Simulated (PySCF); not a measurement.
These 2 structures share the formula C4H8O2. Method: PBE0-D3(BJ)/def2-SVP geometry optimisation, gas phase (PySCF). Energies are electronic, without zero-point or thermal terms, for one conformer each. No frequencies were run at this level. Point groups hold within 0.08 Å.

Question: Rank from lowest to highest electronic energy at this level (kcal/mol).
A. `[CH3:1][CH2:2][CH2:3][C:4](=[O:5])[OH:6]` with C1–C2–C3–C4 -177°, C2–C3–C4–O5 6°, C3–C4–O6–H -179° (butyric acid)
B. `[CH3:1][CH2:2][O:3][CH2:4][CH:5]=[O:6]` with C1–C2–O3–C4 178°, C2–O3–C4–C5 -77°, O3–C4–C5–O6 163° (ethoxyacetaldehyde)

Answer: A (0.0), B (39.8).

As drawn, the lower has an O–H bond and a C(=O)–O unit, which the higher lacks.

| SMILES | E (Eh) | E rel (kcal/mol) | dipole (D) | point group | A, B, C (MHz) |
| --- | --- | --- | --- | --- | --- |
| CCCC(=O)O | -307.15060 | 0.0 | 1.47 | near Cs | 9115, 1842, 1578 |
| CCOCC=O | -307.08724 | 39.8 | 2.11 | C1 | 11180, 1598, 1506 |

Question: How do the relative energies change in single points at PBE0/def2-SVPD (no added dispersion term) on the same geometries?

Answer: 
| SMILES | PBE0-D3(BJ)/def2-SVP (kcal/mol) | PBE0/def2-SVPD (kcal/mol) | shift |
| --- | --- | --- | --- |
| CCCC(=O)O | 0.0 | 0.0 | 0.0 |
| CCOCC=O | 39.8 | 39.0 | -0.8 |

Each column counts from its own lowest isomer. The order is unchanged; the largest shift is 0.8 kcal/mol.

Wall-clock times with 14 atoms in the input: PBE0-D3(BJ)/def2-SVP geometry optimisation (2 runs), 22 to 38 s each; TDDFT PBE0/def2-SVPD (2 runs), 26 to 65 s each. They ran on one thread of Intel Xeon 6975P-C or Intel Xeon at 2.6 GHz (where recorded). This isn't a like-for-like benchmark. Some hosts were shared with other jobs.
